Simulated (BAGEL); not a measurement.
**RI-MP2/def2-SVP (density fitting with qzvpp-jkfit) run of C2H8N+ (SMILES C[NH2+]C)**

Aim: the energy change on altering one bond length of C2H8N+ at RI-MP2/def2-SVP (density fitting with qzvpp-jkfit), from 2 runs. 

The results are computed with BAGEL 1.2.2.

6 further runs of the same task are left out: 5 that didn't finish, 1 set aside as unsound or not needed. Runs told in other sessions of the task aren't counted.

## 1. The system as given

C2H8N+: 11 atoms, total charge +1, spin state singlet. As SMILES, `C[NH2+]C`. Geometry: relaxed at PBE0-D4/def2-TZVP.

Bond lengths: C1–N2 1.490 Å, N2–C3 1.491 Å, C1–H4 1.088 Å, C1–H5 1.088 Å, C1–H6 1.088 Å, N2–H7 1.022 Å, N2–H8 1.022 Å, C3–H9 1.088 Å, C3–H10 1.088 Å, C3–H11 1.088 Å. Some angles: C1–N2–C3 114.0°, C1–N2–H7 109.2°, C1–N2–H8 109.2°, C3–N2–H7 109.2°, C3–N2–H8 109.2°, N2–C1–H4 109.1°, N2–C1–H5 108.5°, N2–C1–H6 108.5°, N2–C3–H9 109.1°, N2–C3–H10 108.5°.

## 2. A single-point energy at RI-MP2/def2-SVP (density fitting with qzvpp-jkfit)

input.json

```json
{ "bagel" : [

{
  "title" : "molecule",
  "basis" : "svp",
  "df_basis" : "qzvpp-jkfit",
  "angstrom" : true,
  "geometry" : [
    { "atom" : "C", "xyz" : [      -0.830200,       0.405800,      -0.871900 ] },
    { "atom" : "N", "xyz" : [      -0.352800,      -0.315000,       0.342200 ] },
    { "atom" : "C", "xyz" : [       1.106300,      -0.159300,       0.604100 ] },
    { "atom" : "H", "xyz" : [      -1.899900,       0.240400,      -0.986300 ] },
    { "atom" : "H", "xyz" : [      -0.294300,       0.019500,      -1.736500 ] },
    { "atom" : "H", "xyz" : [      -0.623900,       1.467000,      -0.747600 ] },
    { "atom" : "H", "xyz" : [      -0.876800,       0.013700,       1.155600 ] },
    { "atom" : "H", "xyz" : [      -0.573400,      -1.308600,       0.251100 ] },
    { "atom" : "H", "xyz" : [       1.367900,      -0.715400,       1.502500 ] },
    { "atom" : "H", "xyz" : [       1.322400,       0.898600,       0.739100 ] },
    { "atom" : "H", "xyz" : [       1.654600,      -0.546600,      -0.252300 ] }
  ]
},

{ "title" : "hf", "charge" : 1 },

{ "title" : "mp2", "charge" : 1, "ncore" : 3 }

]}
```

Command:

```sh
$ BAGEL_NUM_THREADS=1 BAGEL input.json > input.out
```

Log:

```text
* using 1 threads per process

  ===============================================================
  ===============================================================

  *** Geometry ***

  { "atom" : "C", "xyz" : [     -1.568851,      0.766851,     -1.647652 ] },
  { "atom" : "N", "xyz" : [     -0.666695,     -0.595264,      0.646664 ] },
  { "atom" : "C", "xyz" : [      2.090604,     -0.301033,      1.141584 ] },
  { "atom" : "H", "xyz" : [     -3.590291,      0.454290,     -1.863837 ] },
  { "atom" : "H", "xyz" : [     -0.556146,      0.036850,     -3.281509 ] },
  { "atom" : "H", "xyz" : [     -1.179000,      2.772228,     -1.412759 ] },
  { "atom" : "H", "xyz" : [     -1.656912,      0.025889,      2.183768 ] },
  { "atom" : "H", "xyz" : [     -1.083569,     -2.472896,      0.474510 ] },
  { "atom" : "H", "xyz" : [      2.584956,     -1.351910,      2.839314 ] },
  { "atom" : "H", "xyz" : [      2.498974,      1.698108,      1.396697 ] },
  { "atom" : "H", "xyz" : [      3.126741,     -1.032924,     -0.476778 ] },

  Number of auxiliary basis functions:      371

  Since a DF basis is specified, we compute 2- and 3-index integrals:
    o Being stored without compression. Storage requirement is 0.020 GB

  Number of basis functions:       82
  Number of electrons      :       27

    * METHOD: MOLECULE                             0.21

  *** RHF ***

  === Nuclear Repulsion ===
    91.4359375347

      * DIIS with orbital gradients will be used.

  === RHF iteration (svp) ===
      0       -134.43189997          0.01221452           0.03
      1       -134.51465987          0.00392584           0.02
      2       -134.52087775          0.00132112           0.05
      3       -134.52164553          0.00018709           0.02
      4       -134.52166374          0.00008109           0.02
      5       -134.52166668          0.00001438           0.02
      6       -134.52166688          0.00000341           0.02
      7       -134.52166689          0.00000043           0.02
      8       -134.52166689          0.00000009           0.02
      9       -134.52166689          0.00000002           0.03
     10       -134.52166689          0.00000000           0.03
    * SCF iteration converged.

    * Permanent dipole moment:
           (    0.368812,     0.329383,    -0.357868) a.u.

    * METHOD: HF                                   0.42

  *** RHF ***

  === Nuclear Repulsion ===
    91.4359375347

      * DIIS with orbital gradients will be used.

  === RHF iteration (svp) ===
      0       -134.52166689          0.00000000           0.02
    * SCF iteration converged.

    * Permanent dipole moment:
           (    0.368812,     0.329383,    -0.357868) a.u.

  === DF-MP2 calculation ===

    * freezing 3 orbitals
    * 3-index integral transformation done
    * assembly done

      MP2 correlation energy:   -0.4634187662      0.02

      MP2 total energy:       -134.9850856543

    * METHOD: MP2                                  0.08

  ===============================================================
```

Wall time 0.9 s (1 thread of AMD EPYC 9B14 (Zen 4), shared host).

## 3. The distorted shape

input.json

```json
{ "bagel" : [

{
  "title" : "molecule",
  "basis" : "svp",
  "df_basis" : "qzvpp-jkfit",
  "angstrom" : true,
  "geometry" : [
    { "atom" : "C", "xyz" : [   -1.268861,    0.715655,   -0.186746 ] },
    { "atom" : "N", "xyz" : [   -0.791461,   -0.005145,    1.027354 ] },
    { "atom" : "C", "xyz" : [    0.667639,    0.150555,    1.289254 ] },
    { "atom" : "H", "xyz" : [   -2.338561,    0.550255,   -0.301146 ] },
    { "atom" : "H", "xyz" : [   -0.732961,    0.329355,   -1.051346 ] },
    { "atom" : "H", "xyz" : [   -1.062561,    1.776855,   -0.062446 ] },
    { "atom" : "H", "xyz" : [   -1.315461,    0.323555,    1.840754 ] },
    { "atom" : "H", "xyz" : [   -1.012061,   -0.998745,    0.936254 ] },
    { "atom" : "H", "xyz" : [    0.929239,   -0.405545,    2.187654 ] },
    { "atom" : "H", "xyz" : [    0.883739,    1.208455,    1.424254 ] },
    { "atom" : "H", "xyz" : [    1.654600,   -0.546600,   -0.252300 ] }
  ]
},
{ "title" : "hf", "charge" : 1 },
{ "title" : "mp2", "charge" : 1, "ncore" : 3 }

]}
```

Command:

```sh
$ BAGEL_NUM_THREADS=1 BAGEL input.json > input.out
```

Log:

```text
* using 1 threads per process

  ===============================================================
  ===============================================================

  *** Geometry ***

  { "atom" : "C", "xyz" : [     -2.397800,      1.352392,     -0.352899 ] },
  { "atom" : "N", "xyz" : [     -1.495645,     -0.009723,      1.941418 ] },
  { "atom" : "C", "xyz" : [      1.261655,      0.284508,      2.436337 ] },
  { "atom" : "H", "xyz" : [     -4.419240,      1.039831,     -0.569083 ] },
  { "atom" : "H", "xyz" : [     -1.385096,      0.622391,     -1.986756 ] },
  { "atom" : "H", "xyz" : [     -2.007949,      3.357769,     -0.118006 ] },
  { "atom" : "H", "xyz" : [     -2.485861,      0.611430,      3.478521 ] },
  { "atom" : "H", "xyz" : [     -1.912518,     -1.887355,      1.769264 ] },
  { "atom" : "H", "xyz" : [      1.756007,     -0.766369,      4.134067 ] },
  { "atom" : "H", "xyz" : [      1.670025,      2.283649,      2.691450 ] },
  { "atom" : "H", "xyz" : [      3.126741,     -1.032924,     -0.476778 ] },

  Number of auxiliary basis functions:      371

  Since a DF basis is specified, we compute 2- and 3-index integrals:
    o Being stored without compression. Storage requirement is 0.020 GB

  Number of basis functions:       82
  Number of electrons      :       27

    * METHOD: MOLECULE                             0.13

  *** RHF ***

  === Nuclear Repulsion ===
    89.2254471576

      * DIIS with orbital gradients will be used.

  === RHF iteration (svp) ===
      0       -134.27737435          0.01191266           0.03
      1       -134.36021251          0.00449166           0.02
      2       -134.36811707          0.00164981           0.03
      3       -134.36953571          0.00028558           0.02
      4       -134.36958242          0.00009253           0.02
      5       -134.36958945          0.00002453           0.02
      6       -134.36959013          0.00000564           0.02
      7       -134.36959016          0.00000178           0.02
      8       -134.36959016          0.00000048           0.02
      9       -134.36959016          0.00000013           0.02
     10       -134.36959016          0.00000004           0.02
     11       -134.36959016          0.00000001           0.02
     12       -134.36959016          0.00000000           0.02
    * SCF iteration converged.

    * Permanent dipole moment:
           (    0.418763,     0.310936,    -0.399954) a.u.

    * METHOD: HF                                   0.40

  *** RHF ***

  === Nuclear Repulsion ===
    89.2254471576

      * DIIS with orbital gradients will be used.

  === RHF iteration (svp) ===
      0       -134.36959016          0.00000000           0.02
    * SCF iteration converged.

    * Permanent dipole moment:
           (    0.418763,     0.310936,    -0.399954) a.u.

  === DF-MP2 calculation ===

    * freezing 3 orbitals
    * 3-index integral transformation done
    * assembly done

      MP2 correlation energy:   -0.4784316695      0.02

      MP2 total energy:       -134.8480218339

    * METHOD: MP2                                  0.08

  ===============================================================
```

Run time: 0.78 s. Hardware: 1 thread of AMD EPYC 9B14 (Zen 4), shared host.

## 4. Summary of results

Level: RI-MP2/def2-SVP (density fitting with qzvpp-jkfit), 3 core orbitals frozen.

| quantity | value |
| --- | --- |
| first shape: total energy | -134.98509 Eh |
| first shape: correlation energy (3 core orbitals frozen) | -463.4 mEh |
| distorted shape: total energy | -134.84802 Eh |
| distorted shape: correlation energy (3 core orbitals frozen) | -478.4 mEh |
| energy change with the C3–H11 bond stretched from 1.088 to 1.959 Å | 3.730 eV |

With the C3–H11 bond stretched from 1.088 to 1.959 Å the energy rises by 3.73 eV (86 kcal/mol). The first shape isn't relaxed at this level, so the change isn't measured from a minimum.
